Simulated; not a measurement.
System: rock-salt NaBr. Method: r²SCAN50 (plane waves, PAW).

The input as run:

Input:
```yaml
crystal:
  lattice:
    - [0.0, 3.0052169135, 3.0052169135]
    - [3.0052169135, 0.0, 3.0052169135]
    - [3.0052169135, 3.0052169135, 0.0]
  atoms:
    - { symbol: Na, position: [0.0, 0.0, 0.0] }
    - { symbol: Br, position: [0.5, 0.5, 0.5] }
basis:
  ecutwfc: 520
  ecutrho_ratio: 4
  xc_grid: 3
kpoints:
  mp_grid: { grid: [8, 8, 8] }
hamiltonian:
  xc: r2scan50
  dispersion: none
  pseudopotentials: { kind: paw }
scf:
  occupations: { method: fermi_dirac, width: 0.01 }
  convergence: { dr2_threshold: 0.0000000002 }
output:
  forces: true
  stress: true
  eigenvalues: true
```

The run printed, among other lines:

```
WARN output.stress: scf.exx.energy_threshold = 1e-6 eV is looser than the 2e-8 eV advised for a stress under a hybrid functional (1e-8 eV for each atom of the …
Crystal: 2 atoms, lattice volume = 54.282 Å³
Basis set: ecut = 520 eV, 1459 PW (Γ), exchange–correlation on 96×96×96 points (27 copies of the dense FFT grid, shifted against one another)
Bands: 12, of which v1, the nominal top of the filled ones, is band 8 counted from 1 (7 counted from 0)
Symmetry: 48 space group operations
Space group: Fm-3m (ITA 225), of the structure as read, at distance tolerance 3.8e-5 Å
k-points: 29 of 512
Functional: x = r2scan, c = r2scan; τ floored in thin density (d = 2e-4 eV/Å³), warm-up for x = 0.5 r2scan + 0.5 exact, c = r2scan; τ floored in thin density (d = 2e-4 eV/Å³)
SCF iter   1: F=—  HF=-4285.067909 eV  |F-HF|=—  |Δ(HF+E_count)|=         —  Δρ=5.53e-3  dr2=7.62e-3  dr2_τ=1.61e-3
SCF iter   2: F=-4285.074326 eV  HF=-4285.074216 eV  |F-HF|=1.10e-4  |Δ(HF+E_count)|=   6.31e-3  Δρ=1.29e-3  dr2=5.22e-4  dr2_τ=1.81e-4
Crystal: 2 atoms, lattice volume = 54.282 Å³
Initial density: handed on by an earlier stage of this run
Functional: x = 0.5 r2scan + 0.5 exact, c = r2scan; τ floored in thin density (d = 2e-4 eV/Å³)
  ...
Crystal: 2 atoms, lattice volume = 54.282 Å³
SCF 3 converged in 7 iterations: F = -4283.643375 eV  dr2 = 4.27e-11
Crystal: 2 atoms, lattice volume = 54.282 Å³
SCF iter   4: F=—  HF=-4283.643378 eV  |F-HF|=—  |Δ(HF+E_count)|=   1.31e-9  Δρ=1.23e-6  dr2=7.51e-10  dr2_τ=2.28e-11
SCF iter   5: F=-4283.643378 eV  HF=-4283.643378 eV  |F-HF|=1.09e-11  |Δ(HF+E_count)|=  5.04e-10  Δρ=1.66e-7  dr2=7.45e-12  dr2_τ=5.05e-13
SCF 4 converged in 5 iterations: F = -4283.643378 eV  dr2 = 7.45e-12
Free energy (F): -4283.643378 eV
Internal energy: -4283.643378 eV  (E = F + TS)
E sigma→0 (E₀):  -4283.643378 eV
Fermi energy:    2.719284 eV
--- Forces (eV/Å), atoms counted from 1 ---
  atom   1  Na    -0.00000000     0.00000000     0.00000000
  atom   2  Br     0.00000000    -0.00000000     0.00000000
--- Stress (GPa, compression-positive) ---
       -0.982126       0.000000      -0.000000
       -0.000000      -0.982126      -0.000000
       -0.000000       0.000000      -0.982126
  P = ⅓ Tr σ = -0.9821 GPa (-9.821 kbar)
```

The cell is one volume of an energy–volume scan, off the minimum.

The PAW data were made under PBE.

Cost on a shared machine: very roughly 100 core-seconds.

The program is a code for electronic structure.
